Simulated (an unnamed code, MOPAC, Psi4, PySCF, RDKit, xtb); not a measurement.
Complex: H2O (SMILES O) (first 3 atoms) with C2H2 (SMILES C#C); geometry from B3LYP-D3(BJ)/def2-TZVP, rigid monomers moved along the line of their centres of mass till O1···H6 is 1.94 Å.
(charge 0, multiplicity 1):
```xyz
7

O      0.085    -0.311    -0.110
H      0.944    -0.138    -0.509
H     -0.540     0.245    -0.587
C     -0.041    -0.135     2.887
C     -0.074     0.011     4.076
H     -0.010    -0.258     1.825
H     -0.105     0.135     5.131
```

```csv
level,interaction energy (kcal/mol),"minus CCSD(T)/CBS(aug-cc-pVDZ, aug-cc-pVTZ)",cost
MMFF94,6.17,8.23,-
GFN-FF,-0.88,1.17,-
AM1,-0.68,1.37,-
PM6,-1.58,0.48,-
PM7,-0.68,1.38,-
GFN1-xTB,0.30,2.35,-
GFN2-xTB,-1.09,0.97,-
HF/STO-3G (no counterpoise),-3.80,-1.75,-
HF/3-21G (no counterpoise),-8.18,-6.12,-
HF/6-31G*,-1.52,0.53,-
HF/6-31G* (no counterpoise),-2.31,-0.26,-
HF/aug-cc-pVDZ,-0.68,1.38,-
PBE/def2-TZVPPD,-1.89,0.16,×1
PBE-D3(BJ)/def2-TZVPPD,-2.39,-0.33,×1
PBE-D4/def2-TZVPPD,-2.36,-0.30,×1
BP86/6-31G* (no counterpoise),-3.78,-1.73,-
r2SCAN/def2-TZVPPD,-1.96,0.10,×1
r2SCAN-D3(BJ)/def2-TZVPPD,-2.14,-0.09,×1
B3LYP/3-21G (no counterpoise),-11.10,-9.04,-
B3LYP/6-31G*,-2.66,-0.61,-
B3LYP/6-31G* (no counterpoise),-4.02,-1.96,-
B3LYP/def2-TZVPPD,-1.43,0.62,×1
B3LYP-D3(BJ)/def2-TZVPPD,-2.20,-0.15,×1
B3LYP-D4/def2-TZVPPD,-2.13,-0.08,×1
PBE0-D3(BJ)/def2-TZVPPD,-2.50,-0.44,×1
PBE0-D4/def2-TZVPPD,-2.47,-0.41,×1
M06-2X/6-31G* (no counterpoise),-4.24,-2.18,-
wB97X-V/def2-TZVPPD,-1.99,0.06,×3
wB97M-V/def2-TZVPPD,-2.05,0.01,×4
MP2/6-31G* (no counterpoise),-3.68,-1.63,-
MP2/aug-cc-pVDZ,-1.38,0.68,-
MP2/aug-cc-pVTZ,-1.81,0.25,-
"MP2/CBS(aug-cc-pVDZ, aug-cc-pVTZ)",-1.98,0.07,-
SCS-MP2/aug-cc-pVDZ,-0.84,1.22,-
SCS-MP2/aug-cc-pVTZ,-1.24,0.81,-
CCSD/aug-cc-pVDZ,-1.08,0.97,-
CCSD/aug-cc-pVTZ,-1.58,0.47,-
CCSD(T)/aug-cc-pVTZ,-1.83,0.22,×300*
"CCSD(T)/CBS(aug-cc-pVDZ, aug-cc-pVTZ)",-2.05,0.00,×300*
SAPT0/jun-cc-pV(D+d)Z,-2.40,-0.34,-
```

 The comparison column counts from a level with limits of its own.

The rows run from -11.10 (B3LYP/3-21G (no counterpoise)) to 6.17 kcal/mol (MMFF94). In aug-cc-pVTZ the value moves MP2 -1.81, CCSD -1.58, CCSD(T) -1.83, a shift of -0.03 from MP2 to CCSD(T). From aug-cc-pVDZ to aug-cc-pVTZ MP2 changes by -0.43. The dispersion term adds -0.49 in PBE-D3(BJ), -0.46 in PBE-D4, -0.18 in r2SCAN-D3(BJ). The 5 functionals in def2-TZVPPD without D3 or D4 span 0.62, from wB97M-V to B3LYP.

Counterpoise-corrected where a basis set is named; no monomer relaxation. Rows marked so take none.

Correlated levels freeze the cores. CBS: X⁻³ extrapolation of the correlation energy, Hartree–Fock from the larger set. Rows in 3-21G, 6-31G*, STO-3G carry no dispersion term and start afresh at each structure (6-31G* with six Cartesian d functions). MP2/6-31G* freezes PySCF's default core. The state that AM1, PM6, PM7 reach isn't checked; PM7 holds dispersion and hydrogen-bond terms.

Run with the unnamed code (Gaussian basis) for Hartree–Fock, density functionals and correlated methods; MOPAC for AM1, PM6, PM7 (differences of heats of formation); Psi4 for SAPT; PySCF for 3-21G rows, 6-31G* rows, STO-3G rows, the dispersion terms; RDKit for the force fields; xtb for the GFN methods.

Costs are rough ratios of core time to PBE/def2-TZVPPD (about 3 s over the structures, on one shared machine); a dash marks a level with no comparable run of its own. A star marks coupled-cluster runs past 200 virtual orbitals, where the program's memory plan changes under this machine's limit, so their costs aren't comparable with smaller runs.

The unnamed code is a quantum-chemistry and plane-wave program.
